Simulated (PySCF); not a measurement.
A run for PySCF: R-M06-2X/def2-TZVPPD on C3H4 (SMILES C=C=C).

```python
from pyscf import gto, dft

mol = gto.M(
    atom='''
    C     0.09617387   -1.26063061    3.51120411
    C     0.13077322    0.02003885    3.73366429
    C     0.16336411    1.30213365    3.94293759
    H     0.97930541   -1.79922588    3.18732230
    H    -0.81623083   -1.83080777    3.64175237
    H     0.40483950    1.70884821    4.91805198
    H    -0.05098838    2.00434366    3.14547534
    ''',
    basis='def2-tzvppd',
    charge=0, spin=0, verbose=4, max_memory=1800)
mf = dft.RKS(mol, xc='m062x').density_fit(auxbasis='def2-universal-jkfit')
mf.grids.level = 4
mf.conv_tol = 1e-9
mf.max_cycle = 150
mf.kernel()
mf.dip_moment()
```

### Question
What total energy does the run end on?

### Answer
-116.6434 hartree.
